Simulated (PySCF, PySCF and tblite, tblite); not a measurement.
# C5H10O: a scan of pseudorotation, part 2 of 4

PySCF and tblite. Atoms count from 0.

### Step 8. Shieldings, coordinate held at 288: PBE0/pcSseg-1 in dichloromethane

What the job is given:

```
{"job": {"kind": "nmr", "xc": "PBE0", "basis": "pcSseg-1", "solvent": "dichloromethane", "every": 2, "pop": false}, "charge": 0, "multiplicity": 1}
C     -1.594529     0.606486    -0.005922
C     -0.563194    -0.509957     0.125185
C      0.690828    -0.055775     0.879435
C      1.535061     0.566941    -0.232708
O      1.191255    -0.101933    -1.434290
C      0.036304    -0.899336    -1.231987
H     -1.169875     1.462314    -0.524461
H     -2.457947     0.257815    -0.568377
H     -1.932375     0.926460     0.977509
H     -1.028086    -1.373836     0.605812
H      1.205253    -0.919522     1.302457
H      0.473504     0.651390     1.676740
H      1.317830     1.638572    -0.343111
H      2.609908     0.450162    -0.064373
H     -0.653206    -0.725758    -2.062967
H      0.331507    -1.958279    -1.238246
```

The log of the run:

```text
coarse grid: 12720 points
cycle   1  E = -271.3018254120  dE =  6.865e-01  |g| = 5.629e-01  |ddm| = 3.351e+00
cycle   2  E = -271.2612762731  dE =  4.055e-02  |g| = 7.499e-01  |ddm| = 1.010e+00
cycle   3  E = -271.3649028902  dE = -1.036e-01  |g| = 6.978e-02  |ddm| = 6.179e-01
cycle   4  E = -271.3656685888  dE = -7.657e-04  |g| = 2.926e-02  |ddm| = 6.102e-02
cycle   5  E = -271.3658610136  dE = -1.924e-04  |g| = 5.326e-03  |ddm| = 2.648e-02
cycle   6  E = -271.3658667116  dE = -5.698e-06  |g| = 1.132e-03  |ddm| = 5.148e-03
final grid: 120968 points
cycle   7  E = -271.4148614875  dE = -3.409e-05  |g| = 1.263e-02  |ddm| = 2.711e-02
cycle   8  E = -271.4148323981  dE =  2.909e-05  |g| = 1.785e-02  |ddm| = 2.067e-02
cycle   9  E = -271.4148940671  dE = -6.167e-05  |g| = 1.202e-03  |ddm| = 1.210e-02
cycle  10  E = -271.4148943643  dE = -2.972e-07  |g| = 2.033e-04  |ddm| = 1.089e-03
cycle  11  E = -271.4148943725  dE = -8.133e-09  |g| = 4.327e-05  |ddm| = 2.075e-04
cycle  12  E = -271.4148943728  dE = -3.303e-10  |g| = 1.799e-05  |ddm| = 4.760e-05
converged SCF energy = -271.4148943728

GIAO shielding tensors (ppm)
atom      isotropic    diamagn.    paramagn.     s11        s22        s33       span
  0 C      165.871     247.883     -82.012    140.657    169.620    187.334     46.677
  1 C      149.209     247.979     -98.770    127.684    158.949    160.992     33.308
  2 C      150.735     249.216     -98.482    125.427    155.430    171.347     45.920
  3 C      115.890     244.836    -128.946     70.440    103.647    173.582    103.142
  4 O      304.742     397.872     -93.130    197.422    306.880    409.923    212.500
  5 C      107.965     245.185    -137.219     68.470    105.252    150.175     81.706
  6 H       30.542      30.702      -0.160     25.973     29.847     35.806      9.833
  7 H       30.608      29.741       0.867     26.054     27.905     37.864     11.810
  8 H       30.698      30.064       0.634     25.833     28.462     37.798     11.965
  9 H       29.393      31.853      -2.461     24.649     27.550     35.979     11.331
 10 H       29.527      31.039      -1.511     24.597     27.087     36.898     12.302
 11 H       30.142      31.196      -1.054     26.240     28.066     36.119      9.880
 12 H       27.548      29.908      -2.361     23.512     25.718     33.413      9.901
 13 H       27.476      28.581      -1.105     22.863     26.099     33.467     10.605
 14 H       27.869      29.976      -2.107     23.821     26.995     32.791      8.970
 15 H       27.518      30.010      -2.492     22.299     26.455     33.800     11.501
```

Run time: 14 s. Hardware: 1 thread of Arm Neoverse V1, shared host; peak memory 0.86 GiB.

This run: HOMO -7.00 eV, LUMO 1.49 eV; dipole 2.31 D.

### Step 9. Shieldings, coordinate held at 36: PBE0/pcSseg-1 in dichloromethane

What the job is given:

```
{"job": {"kind": "nmr", "xc": "PBE0", "basis": "pcSseg-1", "solvent": "dichloromethane", "every": 2, "pop": false}, "charge": 0, "multiplicity": 1}
C     -1.830851     0.280137     0.186888
C     -0.496153    -0.443870     0.108279
C      0.662188     0.312516     0.786101
C      1.813593     0.223912    -0.235220
O      1.421991    -0.714956    -1.214879
C      0.023158    -0.607586    -1.329559
H     -1.753510     1.274789    -0.247257
H     -2.593553    -0.273645    -0.355710
H     -2.147814     0.377582     1.222574
H     -0.596374    -1.435758     0.557239
H      0.937426    -0.147995     1.732982
H      0.393367     1.351023     0.975390
H      1.984321     1.202820    -0.707096
H      2.752096    -0.125834     0.197038
H     -0.245647     0.275454    -1.930573
H     -0.342021    -1.505413    -1.827895
```

The log of the run:

```text
coarse grid: 12720 points
cycle   1  E = -271.3053142445  dE =  6.861e-01  |g| = 5.521e-01  |ddm| = 3.392e+00
cycle   2  E = -271.2694975759  dE =  3.582e-02  |g| = 7.264e-01  |ddm| = 1.010e+00
cycle   3  E = -271.3661636498  dE = -9.667e-02  |g| = 7.276e-02  |ddm| = 6.220e-01
cycle   4  E = -271.3670189741  dE = -8.553e-04  |g| = 2.921e-02  |ddm| = 6.520e-02
cycle   5  E = -271.3672126898  dE = -1.937e-04  |g| = 4.857e-03  |ddm| = 2.628e-02
cycle   6  E = -271.3672173705  dE = -4.681e-06  |g| = 1.348e-03  |ddm| = 4.639e-03
final grid: 120968 points
cycle   7  E = -271.4154248649  dE = -3.115e-05  |g| = 1.180e-02  |ddm| = 2.778e-02
cycle   8  E = -271.4153991966  dE =  2.567e-05  |g| = 1.670e-02  |ddm| = 1.971e-02
cycle   9  E = -271.4154535545  dE = -5.436e-05  |g| = 1.211e-03  |ddm| = 1.156e-02
cycle  10  E = -271.4154538576  dE = -3.031e-07  |g| = 1.554e-04  |ddm| = 1.103e-03
cycle  11  E = -271.4154538622  dE = -4.586e-09  |g| = 4.523e-05  |ddm| = 1.704e-04
cycle  12  E = -271.4154538626  dE = -3.904e-10  |g| = 1.798e-05  |ddm| = 4.841e-05
converged SCF energy = -271.4154538626

GIAO shielding tensors (ppm)
atom      isotropic    diamagn.    paramagn.     s11        s22        s33       span
  0 C      168.675     246.545     -77.871    153.001    166.458    186.565     33.563
  1 C      149.324     248.038     -98.714    122.661    160.419    164.892     42.231
  2 C      151.125     249.842     -98.717    116.793    159.596    176.987     60.194
  3 C      115.283     245.414    -130.132     69.321    105.076    171.451    102.130
  4 O      274.199     397.848    -123.650    193.372    267.245    361.979    168.607
  5 C      107.401     247.420    -140.019     64.936    101.704    155.563     90.627
  6 H       31.029      30.337       0.692     27.031     29.387     36.670      9.639
  7 H       30.604      29.227       1.377     25.646     28.109     38.058     12.412
  8 H       30.280      29.455       0.825     25.754     27.859     37.227     11.473
  9 H       29.505      32.130      -2.624     25.985     26.995     35.536      9.551
 10 H       29.485      31.152      -1.667     25.094     27.384     35.977     10.883
 11 H       30.382      31.816      -1.434     26.060     29.316     35.769      9.709
 12 H       27.833      29.433      -1.600     22.623     27.005     33.871     11.248
 13 H       27.458      28.761      -1.303     22.798     26.132     33.444     10.646
 14 H       28.596      30.933      -2.337     23.373     29.000     33.417     10.044
 15 H       27.474      29.973      -2.498     23.304     26.832     32.287      8.983
```

Wall time 14 s (1 thread of Arm Neoverse V1, shared host); peak memory 0.83 GiB.

In short: HOMO -7.26 eV, LUMO 1.54 eV; dipole 2.05 D.

### Step 10. Shieldings, coordinate held at 108: PBE0/pcSseg-1 in dichloromethane

What the job is given:

```
{"job": {"kind": "nmr", "xc": "PBE0", "basis": "pcSseg-1", "solvent": "dichloromethane", "every": 2, "pop": false}, "charge": 0, "multiplicity": 1}
C     -1.860362     0.137705     0.275883
C     -0.448912    -0.391771     0.081412
C      0.644586     0.509602     0.661842
C      1.865865     0.092073    -0.155147
O      1.389301    -0.323994    -1.425739
C     -0.021078    -0.459852    -1.389631
H     -1.958905     1.129947    -0.159606
H     -2.581875    -0.521518    -0.201179
H     -2.098395     0.200758     1.335051
H     -0.366530    -1.389334     0.524745
H      0.794291     0.369932     1.730213
H      0.397798     1.555273     0.471253
H      2.581139     0.906334    -0.302497
H      2.387827    -0.749580     0.321871
H     -0.476012     0.364509    -1.958158
H     -0.290802    -1.404625    -1.869939
```

The log of the run:

```text
coarse grid: 12720 points
cycle   1  E = -271.3048114799  dE =  6.856e-01  |g| = 5.593e-01  |ddm| = 3.366e+00
cycle   2  E = -271.2675296786  dE =  3.728e-02  |g| = 7.375e-01  |ddm| = 1.013e+00
cycle   3  E = -271.3668983391  dE = -9.937e-02  |g| = 7.147e-02  |ddm| = 6.175e-01
cycle   4  E = -271.3677245639  dE = -8.262e-04  |g| = 2.913e-02  |ddm| = 6.378e-02
cycle   5  E = -271.3679176545  dE = -1.931e-04  |g| = 4.850e-03  |ddm| = 2.664e-02
cycle   6  E = -271.3679222917  dE = -4.637e-06  |g| = 1.371e-03  |ddm| = 4.686e-03
final grid: 120968 points
cycle   7  E = -271.4160762439  dE = -3.436e-05  |g| = 1.262e-02  |ddm| = 3.143e-02
cycle   8  E = -271.4160464659  dE =  2.978e-05  |g| = 1.795e-02  |ddm| = 2.133e-02
cycle   9  E = -271.4161083351  dE = -6.187e-05  |g| = 1.210e-03  |ddm| = 1.258e-02
cycle  10  E = -271.4161086416  dE = -3.065e-07  |g| = 1.485e-04  |ddm| = 1.066e-03
cycle  11  E = -271.4161086459  dE = -4.312e-09  |g| = 4.840e-05  |ddm| = 1.733e-04
cycle  12  E = -271.4161086464  dE = -4.596e-10  |g| = 1.756e-05  |ddm| = 4.770e-05
converged SCF energy = -271.4161086464

GIAO shielding tensors (ppm)
atom      isotropic    diamagn.    paramagn.     s11        s22        s33       span
  0 C      169.370     245.831     -76.461    151.625    168.342    188.144     36.519
  1 C      148.794     248.876    -100.083    125.163    157.743    163.475     38.312
  2 C      148.321     249.671    -101.350    121.435    151.612    171.916     50.482
  3 C      113.615     244.698    -131.083     68.710    105.868    166.266     97.556
  4 O      297.079     398.362    -101.283    192.394    294.072    404.771    212.376
  5 C      107.249     246.211    -138.962     64.696    100.377    156.673     91.977
  6 H       31.081      30.093       0.988     26.984     29.236     37.023     10.039
  7 H       30.471      28.983       1.488     25.604     27.946     37.864     12.261
  8 H       30.293      29.322       0.971     25.784     27.850     37.244     11.460
  9 H       29.432      32.419      -2.987     25.961     27.150     35.184      9.223
 10 H       29.740      31.079      -1.339     26.214     27.027     35.980      9.766
 11 H       30.156      31.866      -1.710     25.648     29.263     35.556      9.908
 12 H       27.424      28.540      -1.116     23.005     26.084     33.183     10.178
 13 H       27.642      29.514      -1.872     22.493     26.265     34.168     11.675
 14 H       28.239      30.933      -2.694     23.165     28.249     33.303     10.139
 15 H       27.416      29.879      -2.463     23.165     26.992     32.091      8.925
```

Wall time 14 s (1 thread of Arm Neoverse V1, shared host); peak memory 0.85 GiB.

In short: HOMO -7.02 eV, LUMO 1.58 eV; dipole 2.33 D.

### Step 11. Shieldings, coordinate held at 180: PBE0/pcSseg-1 in dichloromethane

What the job is given:

```
{"job": {"kind": "nmr", "xc": "PBE0", "basis": "pcSseg-1", "solvent": "dichloromethane", "every": 2, "pop": false}, "charge": 0, "multiplicity": 1}
C     -1.812146     0.322901     0.196029
C     -0.488741    -0.427446     0.115368
C      0.665608     0.343711     0.782137
C      1.789199     0.251424    -0.255019
O      1.135542     0.226984    -1.502589
C      0.004491    -0.600964    -1.341100
H     -1.729891     1.288593    -0.297550
H     -2.603015    -0.247041    -0.286477
H     -2.092591     0.485391     1.234597
H     -0.608758    -1.409158     0.580689
H      0.957770    -0.076886     1.741660
H      0.382238     1.386025     0.928224
H      2.467068     1.105078    -0.248690
H      2.370201    -0.673454    -0.112220
H     -0.736178    -0.294018    -2.080736
H      0.280132    -1.649350    -1.528599
```

The log of the run:

```text
coarse grid: 12720 points
cycle   1  E = -271.3039795445  dE =  6.880e-01  |g| = 5.558e-01  |ddm| = 3.381e+00
cycle   2  E = -271.2642526521  dE =  3.973e-02  |g| = 7.414e-01  |ddm| = 9.878e-01
cycle   3  E = -271.3658327055  dE = -1.016e-01  |g| = 7.200e-02  |ddm| = 6.050e-01
cycle   4  E = -271.3666605435  dE = -8.278e-04  |g| = 2.934e-02  |ddm| = 6.224e-02
cycle   5  E = -271.3668552565  dE = -1.947e-04  |g| = 5.051e-03  |ddm| = 2.582e-02
cycle   6  E = -271.3668603602  dE = -5.104e-06  |g| = 1.262e-03  |ddm| = 4.864e-03
final grid: 120968 points
cycle   7  E = -271.4149339230  dE = -2.974e-05  |g| = 1.211e-02  |ddm| = 2.564e-02
cycle   8  E = -271.4149071480  dE =  2.678e-05  |g| = 1.711e-02  |ddm| = 1.907e-02
cycle   9  E = -271.4149636984  dE = -5.655e-05  |g| = 1.209e-03  |ddm| = 1.122e-02
cycle  10  E = -271.4149640035  dE = -3.051e-07  |g| = 1.478e-04  |ddm| = 1.053e-03
cycle  11  E = -271.4149640077  dE = -4.198e-09  |g| = 4.369e-05  |ddm| = 1.621e-04
cycle  12  E = -271.4149640080  dE = -3.598e-10  |g| = 1.760e-05  |ddm| = 4.537e-05
converged SCF energy = -271.4149640080

GIAO shielding tensors (ppm)
atom      isotropic    diamagn.    paramagn.     s11        s22        s33       span
  0 C      163.147     246.870     -83.722    150.051    155.260    184.131     34.080
  1 C      151.004     248.501     -97.497    123.271    163.957    165.783     42.512
  2 C      148.484     248.642    -100.158    120.622    153.201    171.628     51.007
  3 C      113.385     246.415    -133.030     66.854    106.788    166.514     99.660
  4 O      279.919     398.074    -118.155    203.003    279.098    357.655    154.652
  5 C      107.822     245.722    -137.900     66.656    102.677    154.133     87.477
  6 H       30.836      30.521       0.315     26.993     29.464     36.051      9.058
  7 H       30.484      29.485       0.999     25.870     27.827     37.757     11.887
  8 H       30.486      29.688       0.799     25.710     28.275     37.474     11.764
  9 H       29.412      32.261      -2.849     25.873     26.956     35.405      9.532
 10 H       29.594      30.834      -1.240     25.753     27.086     35.941     10.188
 11 H       30.358      31.640      -1.283     25.551     29.634     35.889     10.338
 12 H       27.427      28.846      -1.419     23.006     25.833     33.442     10.436
 13 H       28.089      29.623      -1.534     22.598     26.985     34.684     12.086
 14 H       28.019      30.270      -2.252     23.708     27.690     32.658      8.950
 15 H       27.763      30.034      -2.271     22.537     27.243     33.510     10.973
```

Run time: 14 s. Hardware: 1 thread of Arm Neoverse V1, shared host; peak memory 0.86 GiB.

This run: HOMO -7.23 eV, LUMO 1.59 eV; dipole 2.08 D.

### Step 12. Shieldings, coordinate held at 252: PBE0/pcSseg-1 in dichloromethane

What the job is given:

```
{"job": {"kind": "nmr", "xc": "PBE0", "basis": "pcSseg-1", "solvent": "dichloromethane", "every": 2, "pop": false}, "charge": 0, "multiplicity": 1}
C     -1.626909     0.581498    -0.001006
C     -0.573363    -0.513347     0.127919
C      0.672691    -0.023180     0.875875
C      1.558686     0.549419    -0.243104
O      1.011575     0.126539    -1.482053
C      0.036389    -0.863021    -1.233603
H     -1.208211     1.442939    -0.515872
H     -2.481870     0.220396    -0.568545
H     -1.974331     0.893500     0.981679
H     -1.010244    -1.393665     0.604412
H      1.173412    -0.858991     1.364872
H      0.434193     0.725827     1.627882
H      1.572045     1.644080    -0.244893
H      2.592837     0.192450    -0.155283
H     -0.681523    -0.833829    -2.054556
H      0.502878    -1.860270    -1.200858
```

The log of the run:

```text
coarse grid: 12720 points
cycle   1  E = -271.3024570382  dE =  6.875e-01  |g| = 5.605e-01  |ddm| = 3.353e+00
cycle   2  E = -271.2614770595  dE =  4.098e-02  |g| = 7.490e-01  |ddm| = 1.005e+00
cycle   3  E = -271.3651884700  dE = -1.037e-01  |g| = 7.043e-02  |ddm| = 6.185e-01
cycle   4  E = -271.3659677393  dE = -7.793e-04  |g| = 2.939e-02  |ddm| = 6.160e-02
cycle   5  E = -271.3661614545  dE = -1.937e-04  |g| = 5.350e-03  |ddm| = 2.635e-02
cycle   6  E = -271.3661671901  dE = -5.736e-06  |g| = 1.151e-03  |ddm| = 5.155e-03
final grid: 120968 points
cycle   7  E = -271.4151647277  dE = -3.453e-05  |g| = 1.220e-02  |ddm| = 2.881e-02
cycle   8  E = -271.4151383394  dE =  2.639e-05  |g| = 1.709e-02  |ddm| = 1.999e-02
cycle   9  E = -271.4151957350  dE = -5.740e-05  |g| = 1.227e-03  |ddm| = 1.155e-02
cycle  10  E = -271.4151960417  dE = -3.068e-07  |g| = 1.901e-04  |ddm| = 1.095e-03
cycle  11  E = -271.4151960486  dE = -6.860e-09  |g| = 4.365e-05  |ddm| = 1.968e-04
cycle  12  E = -271.4151960489  dE = -3.374e-10  |g| = 1.829e-05  |ddm| = 4.845e-05
converged SCF energy = -271.4151960489

GIAO shielding tensors (ppm)
atom      isotropic    diamagn.    paramagn.     s11        s22        s33       span
  0 C      165.892     247.860     -81.968    140.182    169.461    188.034     47.853
  1 C      148.757     247.525     -98.768    128.607    156.300    161.363     32.756
  2 C      151.852     249.536     -97.683    124.827    154.948    175.782     50.955
  3 C      116.782     243.981    -127.199     70.114    105.241    174.991    104.878
  4 O      301.034     397.975     -96.941    203.567    313.485    386.050    182.483
  5 C      108.790     246.248    -137.458     70.026    108.332    148.012     77.986
  6 H       30.564      30.676      -0.111     25.951     30.058     35.683      9.732
  7 H       30.655      29.737       0.918     25.959     27.863     38.143     12.185
  8 H       30.743      30.050       0.693     25.945     28.598     37.687     11.742
  9 H       29.485      31.844      -2.359     24.753     27.563     36.140     11.386
 10 H       29.527      31.195      -1.668     24.517     27.265     36.798     12.282
 11 H       30.124      31.331      -1.207     26.396     28.022     35.954      9.558
 12 H       27.440      29.393      -1.954     23.150     25.781     33.387     10.237
 13 H       27.598      28.614      -1.016     22.528     26.424     33.840     11.312
 14 H       27.894      30.107      -2.213     23.861     26.583     33.239      9.378
 15 H       27.827      30.261      -2.434     22.618     26.544     34.319     11.700
```

Wall time 14 s (1 thread of Arm Neoverse V1, shared host); peak memory 0.83 GiB.

In short: HOMO -7.08 eV, LUMO 1.48 eV; dipole 2.21 D.

### Step 13. Shieldings, coordinate held at 324.1: PBE0/pcSseg-1 in dichloromethane

What the job is given:

```
{"job": {"kind": "nmr", "xc": "PBE0", "basis": "pcSseg-1", "solvent": "dichloromethane", "every": 2, "pop": false}, "charge": 0, "multiplicity": 1}
C     -1.620031     0.568422     0.029356
C     -0.540115    -0.504933     0.130894
C      0.698270    -0.010235     0.889179
C      1.571170     0.525463    -0.243193
O      1.361550    -0.352508    -1.328093
C      0.044803    -0.874636    -1.247951
H     -1.231856     1.464232    -0.449745
H     -2.462662     0.203033    -0.553947
H     -1.981286     0.834272     1.020802
H     -0.968024    -1.387044     0.612672
H      1.201131    -0.845361     1.377437
H      0.463394     0.749308     1.631123
H      1.269565     1.548072    -0.516250
H      2.637986     0.523152    -0.014185
H     -0.565303    -0.458622    -2.059343
H      0.111956    -1.958053    -1.388601
```

The log of the run:

```text
coarse grid: 12720 points
cycle   1  E = -271.3021395702  dE =  6.862e-01  |g| = 5.599e-01  |ddm| = 3.356e+00
cycle   2  E = -271.2629719879  dE =  3.917e-02  |g| = 7.432e-01  |ddm| = 1.003e+00
cycle   3  E = -271.3646512699  dE = -1.017e-01  |g| = 7.088e-02  |ddm| = 6.103e-01
cycle   4  E = -271.3654465386  dE = -7.953e-04  |g| = 2.939e-02  |ddm| = 6.200e-02
cycle   5  E = -271.3656411741  dE = -1.946e-04  |g| = 5.215e-03  |ddm| = 2.649e-02
cycle   6  E = -271.3656466407  dE = -5.467e-06  |g| = 1.165e-03  |ddm| = 5.085e-03
final grid: 120968 points
cycle   7  E = -271.4146074479  dE = -3.416e-05  |g| = 1.249e-02  |ddm| = 2.772e-02
cycle   8  E = -271.4145790213  dE =  2.843e-05  |g| = 1.764e-02  |ddm| = 2.032e-02
cycle   9  E = -271.4146394161  dE = -6.039e-05  |g| = 1.230e-03  |ddm| = 1.193e-02
cycle  10  E = -271.4146397263  dE = -3.103e-07  |g| = 1.956e-04  |ddm| = 1.100e-03
cycle  11  E = -271.4146397339  dE = -7.534e-09  |g| = 4.460e-05  |ddm| = 2.076e-04
cycle  12  E = -271.4146397342  dE = -3.636e-10  |g| = 1.788e-05  |ddm| = 4.698e-05
converged SCF energy = -271.4146397342

GIAO shielding tensors (ppm)
atom      isotropic    diamagn.    paramagn.     s11        s22        s33       span
  0 C      164.446     247.666     -83.220    141.677    165.686    185.974     44.297
  1 C      150.930     248.445     -97.516    125.769    162.566    164.454     38.685
  2 C      149.564     248.748     -99.184    124.567    157.826    166.299     41.732
  3 C      116.114     246.067    -129.952     72.141    105.895    170.306     98.165
  4 O      289.443     397.512    -108.069    193.521    278.319    396.490    202.968
  5 C      107.841     245.137    -137.296     66.873    103.840    152.810     85.937
  6 H       30.597      30.715      -0.117     26.223     29.840     35.730      9.507
  7 H       30.678      29.693       0.985     26.144     28.053     37.836     11.691
  8 H       30.626      29.958       0.667     25.789     28.226     37.861     12.072
  9 H       29.321      31.985      -2.664     24.943     27.164     35.856     10.912
 10 H       29.651      30.940      -1.289     24.760     27.154     37.040     12.281
 11 H       30.239      31.240      -1.001     26.111     28.403     36.202     10.092
 12 H       27.816      30.162      -2.346     23.628     26.207     33.612      9.983
 13 H       27.555      28.778      -1.222     23.016     26.052     33.598     10.582
 14 H       28.102      30.182      -2.080     23.610     27.953     32.742      9.132
 15 H       27.321      29.751      -2.430     22.469     26.517     32.978     10.509
```

Wall time 14 s (1 thread of Arm Neoverse V1, shared host); peak memory 0.86 GiB.

In short: HOMO -7.11 eV, LUMO 1.53 eV; dipole 2.22 D.

[end of part 2 of 4]
